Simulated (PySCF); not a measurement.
The dipole of N,N-dimethylaniline (`CN(C)c1ccccc1`) from its density and from atomic charges.

Coordinates (GFN2-xTB, Å) and charges (e) from the PBE0/pcSseg-1 density (PySCF):

```json
{"atom": "C1", "x": "-2.061", "y": "0.949", "z": "-0.717", "Mulliken": "-0.0650", "IAO": "-0.3040", "Hirshfeld": "-0.0629", "ESP-fitted": "-0.2722"}
{"atom": "N2", "x": "-1.327", "y": "-0.018", "z": "0.064", "Mulliken": "-0.7452", "IAO": "-0.1770", "Hirshfeld": "-0.0555", "ESP-fitted": "-0.1601"}
{"atom": "C3", "x": "-1.978", "y": "-1.283", "z": "0.311", "Mulliken": "-0.0651", "IAO": "-0.3040", "Hirshfeld": "-0.0630", "ESP-fitted": "-0.2428"}
{"atom": "C4", "x": "0.052", "y": "0.046", "z": "0.093", "Mulliken": "+0.3061", "IAO": "+0.1053", "Hirshfeld": "+0.0484", "ESP-fitted": "+0.4200"}
{"atom": "C5", "x": "0.741", "y": "1.174", "z": "-0.372", "Mulliken": "-0.1578", "IAO": "-0.2116", "Hirshfeld": "-0.0800", "ESP-fitted": "-0.4090"}
{"atom": "C6", "x": "2.117", "y": "1.252", "z": "-0.295", "Mulliken": "-0.0713", "IAO": "-0.1402", "Hirshfeld": "-0.0536", "ESP-fitted": "-0.0401"}
{"atom": "C7", "x": "2.861", "y": "0.214", "z": "0.239", "Mulliken": "-0.0874", "IAO": "-0.1910", "Hirshfeld": "-0.0755", "ESP-fitted": "-0.2727"}
{"atom": "C8", "x": "2.195", "y": "-0.909", "z": "0.697", "Mulliken": "-0.0710", "IAO": "-0.1402", "Hirshfeld": "-0.0535", "ESP-fitted": "-0.0467"}
{"atom": "C9", "x": "0.819", "y": "-0.998", "z": "0.627", "Mulliken": "-0.1581", "IAO": "-0.2118", "Hirshfeld": "-0.0800", "ESP-fitted": "-0.4063"}
{"atom": "H10", "x": "-3.127", "y": "0.755", "z": "-0.618", "Mulliken": "+0.1173", "IAO": "+0.1481", "Hirshfeld": "+0.0504", "ESP-fitted": "+0.1353"}
{"atom": "H11", "x": "-1.799", "y": "0.914", "z": "-1.782", "Mulliken": "+0.1070", "IAO": "+0.1269", "Hirshfeld": "+0.0355", "ESP-fitted": "+0.1047"}
{"atom": "H12", "x": "-1.873", "y": "1.957", "z": "-0.344", "Mulliken": "+0.1255", "IAO": "+0.1456", "Hirshfeld": "+0.0445", "ESP-fitted": "+0.0961"}
{"atom": "H13", "x": "-3.056", "y": "-1.151", "z": "0.239", "Mulliken": "+0.1174", "IAO": "+0.1481", "Hirshfeld": "+0.0505", "ESP-fitted": "+0.1266"}
{"atom": "H14", "x": "-1.753", "y": "-1.632", "z": "1.320", "Mulliken": "+0.1252", "IAO": "+0.1454", "Hirshfeld": "+0.0443", "ESP-fitted": "+0.0885"}
{"atom": "H15", "x": "-1.674", "y": "-2.057", "z": "-0.406", "Mulliken": "+0.1075", "IAO": "+0.1272", "Hirshfeld": "+0.0356", "ESP-fitted": "+0.0982"}
{"atom": "H16", "x": "0.206", "y": "2.006", "z": "-0.800", "Mulliken": "+0.0871", "IAO": "+0.1436", "Hirshfeld": "+0.0383", "ESP-fitted": "+0.1836"}
{"atom": "H17", "x": "2.614", "y": "2.139", "z": "-0.662", "Mulliken": "+0.0811", "IAO": "+0.1494", "Hirshfeld": "+0.0474", "ESP-fitted": "+0.1296"}
{"atom": "H18", "x": "3.937", "y": "0.279", "z": "0.293", "Mulliken": "+0.0787", "IAO": "+0.1470", "Hirshfeld": "+0.0429", "ESP-fitted": "+0.1529"}
{"atom": "H19", "x": "2.755", "y": "-1.734", "z": "1.115", "Mulliken": "+0.0811", "IAO": "+0.1494", "Hirshfeld": "+0.0474", "ESP-fitted": "+0.1315"}
{"atom": "H20", "x": "0.347", "y": "-1.895", "z": "0.994", "Mulliken": "+0.0871", "IAO": "+0.1437", "Hirshfeld": "+0.0383", "ESP-fitted": "+0.1830"}
```

**Question.** What dipole does each set of charges give (1 e·Å = 4.803 D), and what does the density give?

**Answer.** The full density gives (-2.01, -0.27, -0.43) D, 2.07 D in size; dipole vectors point from the negative to the positive end.

| scheme | μx | μy | μz | size (D) | share of the full size (%) | angle to the full dipole (°) |
| --- | --- | --- | --- | --- | --- | --- |
| Mulliken | -1.42 | -0.41 | -0.78 | 1.67 | 81 | 18 |
| IAO | -2.10 | -0.27 | -0.42 | 2.16 | 104 | 1 |
| Hirshfeld | -1.89 | -0.17 | -0.22 | 1.91 | 92 | 6 |
| ESP-fitted | -2.02 | -0.28 | -0.46 | 2.09 | 101 | 1 |

**Question.** Which set comes closest?

**Answer.** Length of the difference vector: ESP-fitted 0.04 D, IAO 0.09 D, Hirshfeld 0.26 D, Mulliken 0.71 D. Closest: ESP-fitted. 

**Question.** What is left for the Hirshfeld atoms' own dipoles?

**Answer.** The Hirshfeld atoms' densities add up to the full density, so μ = Σ q r + Σ (atomic dipoles). The atomic dipoles sum to (-2.01, -0.27, -0.43) − (-1.89, -0.17, -0.22) = (-0.12, -0.10, -0.21) D, 0.26 D in size.

**Question.** With the origin at the mean of the coordinates, (0.000, 0.001, 0.000) Å, which are the largest single terms, by size, of the ESP-fitted dipole along the direction of the full one?

**Answer.** C7 +3.74, H18 -2.88, C1 -2.65, C3 -2.36, H10 +1.99 D; all 20 atoms together +2.09 D. The single terms depend on the origin, their sum doesn't.

**Question.** Give the size of the full dipole in other units.

**Answer.** 2.07 D = 0.814 au = 0.431 e·Å = 6.90 × 10⁻³⁰ C·m.

Isolated species at its GFN2-xTB geometry, gas phase.

Shape of the structure used: `[CH3:1][N:2]([CH3:3])[c:4]1[cH:5][cH:6][cH:7][cH:8][cH:9]1`: C1–N2–C4–C5 14°.

Cost: the PBE0/pcSseg-1 NMR shielding run behind this (20 atoms in its input) took 37 s on one thread (processor not recorded).
